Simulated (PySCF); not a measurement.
Cost of excited-state runs on `C([C@@H](C=C)C)=O`, C₅H₈O

Molfile (atoms numbered from 1):
```
C5H8O
     RDKit          3D

 14 13  0  0  0  0  0  0  0  0999 V2000
    2.1546   -0.1774   -0.1184 C   0  0  0  0  0  0  0  0  0  0  0  0
    0.8991    0.0060   -0.5401 C   0  0  0  0  0  0  0  0  0  0  0  0
   -0.3205   -0.2002    0.3308 C   0  0  1  0  0  0  0  0  0  0  0  0
   -1.0097    1.1544    0.4744 C   0  0  0  0  0  0  0  0  0  0  0  0
   -1.2082   -1.2161   -0.3415 C   0  0  0  0  0  0  0  0  0  0  0  0
   -2.1720   -0.9725   -1.0124 O   0  0  0  0  0  0  0  0  0  0  0  0
    2.4425   -1.0392    0.4648 H   0  0  0  0  0  0  0  0  0  0  0  0
    2.9386    0.5327   -0.3256 H   0  0  0  0  0  0  0  0  0  0  0  0
    0.6743    0.3136   -1.5534 H   0  0  0  0  0  0  0  0  0  0  0  0
   -0.0058   -0.5870    1.3039 H   0  0  0  0  0  0  0  0  0  0  0  0
   -0.3058    1.9079    0.8181 H   0  0  0  0  0  0  0  0  0  0  0  0
   -1.4229    1.4619   -0.4827 H   0  0  0  0  0  0  0  0  0  0  0  0
   -1.8238    1.0770    1.1911 H   0  0  0  0  0  0  0  0  0  0  0  0
   -0.8436   -2.2566   -0.2198 H   0  0  0  0  0  0  0  0  0  0  0  0
  1  2  2  0
  2  3  1  0
  3  4  1  0
  3  5  1  0
  5  6  2  0
  1  7  1  0
  1  8  1  0
  2  9  1  0
  3 10  1  1
  4 11  1  0
  4 12  1  0
  4 13  1  0
  5 14  1  0
M  END
```

PySCF with density fitting, on 1 thread of an Intel Xeon, shared host. Command: `OMP_NUM_THREADS=1 python excited_run.py task.json out`

(1) How long does this run take, and how much memory?
- open-shell absorption, PBE50/def2-SVP; 8 states; spin flip; reference multiplicity 3

Answers

(1) 
| run | level | basis functions | wall time | peak memory (GiB) |
| --- | --- | --- | --- | --- |
| open-shell absorption | PBE50/def2-SVP | 124 | 30 s | 0.53 |

Times from a shared host are rough.
